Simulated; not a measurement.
The same path of AlH3O + H4Si (10 atoms, charge 0, multiplicity 1) was run twice with different band settings. Lost on the way: Si6–H10. Made: Al1–Si6, O2–H10.

Computed with an electronic-structure code, RKS PBE0-D4/6-31G*.

Relaxed end points:

```xyz
10
Properties=species:S:1:pos:R:3
Al 0.059 -0.163 0.387
O -0.253 -1.287 1.651
H -1.164 -1.460 1.906
H 1.571 -0.030 -0.071
H -1.165 0.479 -0.417
Si 0.122 2.979 1.046
H 1.030 3.828 1.859
H 0.569 2.918 -0.366
H -1.284 3.438 1.154
H 0.201 1.594 1.630
```

```xyz
10
Properties=species:S:1:pos:R:3
Al 0.128 0.423 -0.007
O -0.148 -0.358 1.864
H -1.085 -0.374 2.110
H 1.570 -0.173 -0.358
H -1.194 -0.224 -0.643
Si 0.035 2.799 0.655
H 0.804 3.017 1.932
H 0.600 3.784 -0.319
H -1.348 3.284 0.979
H 0.323 0.119 2.566
```

Common settings: movable images 7; climbing image yes; optimiser quadratic models (default); start path through a guess of the saddle point; force threshold 0.03 eV/Å; iteration limit 60; end points relaxed.

| run | spring |
| --- | --- |
| 1 | 5.0 eV/Å² |
| 2 | 50.0 eV/Å² |

Q: What does each run give, and how far can it be trusted?

A: Run 1: converged after 28 iterations, highest image 1.326 eV above the first end. A vibrational analysis at the climbing image gives one clearly imaginary mode, 1311i cm⁻¹: a first-order saddle point.
Run 2: converged after 29 iterations, highest image 1.326 eV above the first end. Another band between the same ends (7 images) ends at a top of the same energy, where a vibrational analysis finds 1 clearly imaginary mode.
The orbitals stay closed-shell, which can raise the energy where a bond breaks towards radicals; this wasn't checked here.

Wall-clock times: PBE0-D4/6-31G* relaxation (2 runs, 10 atoms), 36 to 55 s each; PBE0-D4/6-31G* vibrational analysis, 2.1 min; PBE0-D4/6-31G* path search (2 runs, 10 atoms), 9.7 min each. They ran on one thread of Arm Neoverse V1. Launch command: `dft run input.yaml --threads 1 --pin off --max-ram 2048MiB --backend cpu --events-out ev --progress --plain --runs-dir out`. Each time covers all that its run computed. The hosts were shared with other jobs. The program was a development build.
